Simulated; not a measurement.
`CNC(O)(F)F`, charge 0, multiplicity 1.

Question: Give a relaxed structure at PBE0-D4/def2-TZVP. (An estimate is asked.)

Answer: The calculation gave: 
Z-matrix (Å, degrees):
```
C
N 1 1.454
H 1 1.096 2 113.4
H 1 1.090 2 108.4 3 121.0
H 1 1.089 2 109.4 3 -121.5
C 2 1.407 1 116.4 3 59.1
H 2 1.011 1 112.1 3 -66.4
F 6 1.358 2 114.0 1 -60.6
O 6 1.358 2 112.0 1 179.4
F 6 1.359 2 108.6 1 56.1
H 9 0.963 6 107.1 2 -48.5
```
This is one stationary point; other conformers may exist.

Wall-clock time of a run on this molecule: PBE0-D4/def2-TZVP vibrational analysis, 2.6 min. It ran on 4 threads (processor not recorded). Development build of the program.
